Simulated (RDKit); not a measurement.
**CH2F2NP (SMILES FC(F)=NP) at MMFF94**

Wanted: a structure relaxation of CH2F2NP. The job is set up through a Python script.

The results are computed with RDKit 2026.09.1.

1 further run of the same task is left out (set aside as unsound or not needed).

### Step 1. The structure to begin with

CH2F2NP has 7 atoms, charge 0, and is taken as a singlet. As SMILES, `FC(F)=NP`. Geometry: relaxed at GFN2-xTB. This is one conformer, not always the lowest. The run starts from this shape.

Bond lengths: F1–C2 1.331 Å, C2–F3 1.311 Å, C2–N4 1.229 Å, N4–P5 1.729 Å, P5–H6 1.398 Å, P5–H7 1.399 Å. Angles: F1–C2–F3 108.1°, F1–C2–N4 128.8°, F3–C2–N4 123.1°, C2–N4–P5 124.7°, N4–P5–H6 91.2°, N4–P5–H7 91.1°, H6–P5–H7 91.3°.

### Step 2. A structure relaxation at MMFF94

mol.sdf reads:

```

     RDKit          3D

  7  6  0  0  0  0  0  0  0  0999 V2000
    1.6383   -1.1741    0.4091 F   0  0  0  0  0  0  0  0  0  0  0  0
    0.3303   -1.0157    0.5946 C   0  0  0  0  0  0  0  0  0  0  0  0
   -0.0979   -2.0050    1.3403 F   0  0  0  0  0  0  0  0  0  0  0  0
   -0.4048   -0.1252    0.1733 N   0  0  0  0  0  0  0  0  0  0  0  0
    0.1155    1.1974   -0.8121 P   0  0  0  0  0  0  0  0  0  0  0  0
   -0.6096    2.1031   -0.0316 H   0  0  0  0  0  0  0  0  0  0  0  0
   -0.9718    1.0196   -1.6736 H   0  0  0  0  0  0  0  0  0  0  0  0
  2  1  1  0
  3  2  1  0
  4  2  2  0
  5  4  1  0
  6  5  1  0
  7  5  1  0
M  END
$$$$
```

job.py reads:

```python
import json
import numpy as np
from rdkit import Chem
from rdkit.Chem import AllChem

mol = Chem.MolFromMolFile("mol.sdf", removeHs=False)
symbols = [a.GetSymbol() for a in mol.GetAtoms()]
start = mol.GetConformer().GetPositions().copy()

props = AllChem.MMFFGetMoleculeProperties(mol, mmffVariant="MMFF94")
ff = AllChem.MMFFGetMoleculeForceField(mol, props)
e0 = ff.CalcEnergy()
print(f"start   E = {e0:.5f} kcal/mol")
path, flag, n = [], 1, 0
while flag and n < 2000:
    flag = ff.Minimize(maxIts=50, forceTol=0.0001)
    n += 50
    path.append((n, ff.CalcEnergy(), mol.GetConformer().GetPositions().tolist()))
    print(f"{n:5d}   E = {path[-1][1]:.5f} kcal/mol")
print("converged" if flag == 0 else "iteration limit reached")
final = mol.GetConformer().GetPositions()
for a, p in zip(symbols, final):
    print(f"{a:<2} {p[0]:11.5f} {p[1]:11.5f} {p[2]:11.5f}")
print(f"energy gained {e0 - path[-1][1]:.4f} kcal/mol")
json.dump(dict(symbols=symbols, start=start.tolist(), start_energy=e0, energy=path[-1][1], final=final.tolist(), path=path, success=flag == 0), open("results.json", "w"))
```

On the command line:

```bash
$ python job.py
```

The log of the run:

```text
start   E = 23.32376 kcal/mol
   50   E = 12.13105 kcal/mol
converged
F      1.63881    -1.02859     0.30909
C      0.34060    -1.07695     0.63133
F     -0.09620    -2.08452     1.39457
N     -0.50722    -0.18802     0.23382
P      0.07850     1.10877    -0.75378
H     -0.52759     2.18726    -0.06365
H     -0.92691     1.08216    -1.75138
energy gained 11.1927 kcal/mol
```

Wall time 0.16 s (1 thread of AMD EPYC 9R45 (Zen 5), shared host).

After the run. Bond lengths: F1–C2 1.338 Å, C2–F3 1.337 Å, C2–N4 1.291 Å, N4–P5 1.732 Å, P5–H6 1.417 Å, P5–H7 1.417 Å. Angles: F1–C2–F3 118.8°, F1–C2–N4 122.5°, F3–C2–N4 118.7°, C2–N4–P5 118.0°, N4–P5–H6 98.5°, N4–P5–H7 98.5°, H6–P5–H7 93.1°.

### Step 3. What came out

At MMFF94:

```
                      quantity       value
steric energy (arbitrary zero)  0.01933 Eh
```

**Reading.** At the final geometry: Bond lengths: F1–C2 1.338 Å, C2–F3 1.337 Å, C2–N4 1.291 Å, N4–P5 1.732 Å, P5–H6 1.417 Å, P5–H7 1.417 Å. Angles: F1–C2–F3 118.8°, F1–C2–N4 122.5°, F3–C2–N4 118.7°, C2–N4–P5 118.0°, N4–P5–H6 98.5°, N4–P5–H7 98.5°, H6–P5–H7 93.1°.
